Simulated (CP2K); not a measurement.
# OH− (hydroxide): r2SCAN/aug-cc-pVTZ

What is the energy change on altering one bond length of OH− (hydroxide) at r2SCAN/aug-cc-pVTZ? 

The results are computed with CP2K 2026.2.

## (1) The system as given

The species is OH− (2 atoms), meant as a singlet with charge -1. SMILES: `[OH-]`. The coordinates come from a PBE0-D4/def2-TZVPD relaxation.

Bond lengths: O1–H2 0.964 Å.

## (2) A single-point energy at r2SCAN/aug-cc-pVTZ

gas.inp reads:

```
&GLOBAL
 PROJECT gas
 RUN_TYPE ENERGY
 PRINT_LEVEL MEDIUM
&END GLOBAL
&FORCE_EVAL
 METHOD Quickstep
 &DFT
  BASIS_SET_FILE_NAME ./aug_cc_pvtz.basis
  POTENTIAL_FILE_NAME POTENTIAL
  CHARGE -1
  &QS
   METHOD GAPW
   EPS_DEFAULT 1.0E-10
  &END QS
  # plane-wave cutoff in Ry
  &MGRID
   CUTOFF 280
   REL_CUTOFF 50
   NGRIDS 4
  &END MGRID
  # cluster boundary conditions
  &POISSON
   PERIODIC NONE
   POISSON_SOLVER WAVELET
  &END POISSON
  # SCF settings
  &SCF
   SCF_GUESS ATOMIC
   EPS_SCF 1.0E-06
   MAX_SCF 40
   &OT
    MINIMIZER CG
    PRECONDITIONER FULL_ALL
   &END OT
   &OUTER_SCF
    EPS_SCF 1.0E-06
    MAX_SCF 5
   &END OUTER_SCF
  &END SCF
  &XC
   &XC_FUNCTIONAL
    &MGGA_X_R2SCAN
    &END MGGA_X_R2SCAN
    &MGGA_C_R2SCAN
    &END MGGA_C_R2SCAN
   &END XC_FUNCTIONAL
  &END XC
  &PRINT
   &MOMENTS
    PERIODIC F
    REFERENCE COM
    MAX_MOMENT 1
   &END MOMENTS
   &MO_CUBES
    NLUMO 3
    NHOMO -1
    WRITE_CUBE F
   &END MO_CUBES
   &LOWDIN ON
   &END LOWDIN
   &HIRSHFELD OFF
   &END HIRSHFELD
  &END PRINT
 &END DFT
 &SUBSYS
  &CELL
   ABC 12.4 12.4 12.4
   PERIODIC NONE
  &END CELL
  &COORD
   O      0.411800    -0.131800     0.212500
   H     -0.411800     0.131800    -0.212500
  &END COORD
  &TOPOLOGY
   &CENTER_COORDINATES
   &END CENTER_COORDINATES
  &END TOPOLOGY
  &KIND O
   BASIS_SET aug-cc-pVTZ
   POTENTIAL ALL
   LEBEDEV_GRID 194
   RADIAL_GRID 100
  &END KIND
  &KIND H
   BASIS_SET aug-cc-pVTZ
   POTENTIAL ALL
   LEBEDEV_GRID 194
   RADIAL_GRID 100
  &END KIND
 &END SUBSYS
&END FORCE_EVAL
```

Command:

```
OMP_NUM_THREADS=1 cp2k.psmp -i gas.inp > gas.out 2>&1
```

Output:

```text
CP2K| version string:                                       CP2K version 2026.2
[...]
 GLOBAL| Method name                                                        CP2K
[...]
 GLOBAL| Run type                                                         ENERGY
[...]
 DFT| Spin restricted Kohn-Sham (RKS) calculation                            RKS
 DFT| Multiplicity                                                             1
[...]
 DFT| Charge                                                                  -1
[...]
 FUNCTIONAL| MGGA_X_R2SCAN:
[...]
 FUNCTIONAL| MGGA_C_R2SCAN:
[...]
 QS| Method:                                                                GAPW
[...]
 QS| Density cutoff [a.u.]:                                                140.0
[...]
 QS| Relative density cutoff [a.u.]:                                        25.0
[...]
                             - Atoms:                                          2
[...]
                             - Spherical basis functions:                     69
[...]
 Number of electrons:                                                         10
[...]
     1 OT CG       0.15E+00    2.4     0.12208117       -75.4494318238 -7.54E+01
[...]
    19 OT CG       0.17E-01    2.1     0.00000078       -75.7894639361 -1.12E-12
  *** SCF run converged in    19 steps ***
[...]
  Overlap energy of the core charge distribution:               0.00000004666623
  Self energy of the core charge distribution:                -74.32059418673794
  Core Hamiltonian energy:                                     -5.91467072806200
  Hartree energy:                                              20.90473390378345
  Exchange-correlation energy:                                 -3.93938449469280
[...]
                     Mulliken Population Analysis
 #  Atom  Element  Kind  Atomic population                           Net charge
       1     O        1          9.066353                             -1.066353
       2     H        2          0.933647                              0.066353
 # Total charge                             10.000000                 -1.000000
[...]
  Dipole moment [Debye]
    X= -0.9653981E+00 Y=  0.3091242E+00 Z= -0.4981539E+00  Total=      1.1294727
[...]
 WARNING : did not converge in ot_eigensolver
 number of iterations          299  exceeded maximum
 current gradient / target gradient   1.9400291241861902E-003  /    1.0000000000000001E-005
[...]
 HOMO - LUMO gap [eV] :    2.174136
 ENERGY| Total FORCE_EVAL ( QS ) energy [hartree]            -75.789463936077198
[...]
```

Run time: 68 s. Hardware: 1 thread of Arm Neoverse V2, shared host; peak memory 0.92 GiB.

## (3) The distorted shape

mol.inp reads:

```
&GLOBAL
   PROJECT_NAME mol
   RUN_TYPE ENERGY
   PRINT_LEVEL MEDIUM
&END GLOBAL

&FORCE_EVAL
   METHOD QUICKSTEP
   &DFT
      BASIS_SET_FILE_NAME ./aug_cc_pvtz.basis
      POTENTIAL_FILE_NAME POTENTIAL
      CHARGE -1
      &QS
         METHOD GAPW
         EPS_DEFAULT 1.0E-10
      &END QS
      &MGRID
         CUTOFF 280
         REL_CUTOFF 50
         NGRIDS 4
      &END MGRID
      &POISSON
         PERIODIC NONE
         POISSON_SOLVER WAVELET
      &END POISSON
      &SCF
         SCF_GUESS ATOMIC
         EPS_SCF 1.0E-06
         MAX_SCF 30
         &OT
            MINIMIZER DIIS
            PRECONDITIONER FULL_SINGLE_INVERSE
         &END OT
         &OUTER_SCF
            EPS_SCF 1.0E-06
            MAX_SCF 10
         &END OUTER_SCF
      &END SCF
      &XC
         &XC_FUNCTIONAL
            &MGGA_X_R2SCAN
            &END MGGA_X_R2SCAN
            &MGGA_C_R2SCAN
            &END MGGA_C_R2SCAN
         &END XC_FUNCTIONAL
      &END XC
      &PRINT
         &MOMENTS
            PERIODIC F
            REFERENCE COM
            MAX_MOMENT 1
         &END MOMENTS
         &MO_CUBES
            NLUMO 5
            NHOMO -1
            WRITE_CUBE F
         &END MO_CUBES
         &LOWDIN ON
         &END LOWDIN
         &HIRSHFELD OFF
         &END HIRSHFELD
      &END PRINT
   &END DFT
   &SUBSYS
      &CELL
         ABC 12.8 12.8 12.8
         PERIODIC NONE
      &END CELL
      &COORD
         O      7.017690     6.202303     6.718745
         H      5.782310     6.597697     6.081255
      &END COORD
      &KIND O
         BASIS_SET aug-cc-pVTZ
         POTENTIAL ALL
         LEBEDEV_GRID 194
         RADIAL_GRID 100
      &END KIND
      &KIND H
         BASIS_SET aug-cc-pVTZ
         POTENTIAL ALL
         LEBEDEV_GRID 194
         RADIAL_GRID 100
      &END KIND
   &END SUBSYS
&END FORCE_EVAL
```

Command:

```
OMP_NUM_THREADS=1 cp2k.psmp -i mol.inp -o mol.out
```

Output:

```text
CP2K| version string:                                       CP2K version 2026.2
[...]
 GLOBAL| Method name                                                        CP2K
[...]
 GLOBAL| Run type                                                         ENERGY
[...]
 DFT| Spin restricted Kohn-Sham (RKS) calculation                            RKS
 DFT| Multiplicity                                                             1
[...]
 DFT| Charge                                                                  -1
[...]
 FUNCTIONAL| MGGA_X_R2SCAN:
[...]
 FUNCTIONAL| MGGA_C_R2SCAN:
[...]
 QS| Method:                                                                GAPW
[...]
 QS| Density cutoff [a.u.]:                                                140.0
[...]
 QS| Relative density cutoff [a.u.]:                                        25.0
[...]
                             - Atoms:                                          2
[...]
                             - Spherical basis functions:                     69
[...]
 Number of electrons:                                                         10
[...]
     1 OT DIIS     0.80E-01    3.4     0.90768372       -74.0181281260 -7.40E+01
[...]
     7 OT DIIS     0.80E-01    3.1     0.00000053       -75.7102761287 -2.07E-11
  *** SCF run converged in     7 steps ***
[...]
  Overlap energy of the core charge distribution:               0.00000000000000
  Self energy of the core charge distribution:                -74.32059418673794
  Core Hamiltonian energy:                                     -6.30219942672333
  Hartree energy:                                              21.27410678230335
  Exchange-correlation energy:                                 -3.80660777768805
[...]
                     Mulliken Population Analysis
 #  Atom  Element  Kind  Atomic population                           Net charge
       1     O        1          9.025940                             -1.025940
       2     H        2          0.974060                              0.025940
 # Total charge                             10.000000                 -1.000000
[...]
  Dipole moment [Debye]
    X= -0.9430911E-01 Y=  0.3016217E-01 Z= -0.4873355E-01  Total=      0.1103582
[...]
 HOMO - LUMO gap [eV] :    2.058017
 ENERGY| Total FORCE_EVAL ( QS ) energy [hartree]            -75.710276128652197
[...]
```

Run time: 11 min. Hardware: 1 thread of Arm Neoverse V2, shared host; peak memory 1 GiB.

## (4) Outcome

At r2SCAN/aug-cc-pVTZ:

```
                                                              quantity         value
                                             first shape: total energy  -75.78946 Eh
                                              first shape: HOMO energy       2.02 eV
                                              first shape: LUMO energy       4.20 eV
    first shape: HOMO–LUMO gap (to an unbound level, set by the basis)       2.17 eV
                                         distorted shape: total energy  -75.71028 Eh
                                          distorted shape: HOMO energy       1.76 eV
                                          distorted shape: LUMO energy       3.82 eV
distorted shape: HOMO–LUMO gap (to an unbound level, set by the basis)       2.06 eV
     energy change with the O1–H2 bond stretched from 0.964 to 1.445 Å      2.155 eV
```

In words: With the O1–H2 bond stretched from 0.964 to 1.445 Å the energy rises by 2.15 eV (50 kcal/mol). The first shape isn't relaxed at this level, so the change isn't measured from a minimum. The HOMO (first shape) lies at positive energy, 2.02 eV, as semi-local functionals often give for anions; only total energies tell whether the electron is bound. The HOMO (distorted shape) lies at positive energy, 1.76 eV, as semi-local functionals often give for anions; only total energies tell whether the electron is bound.
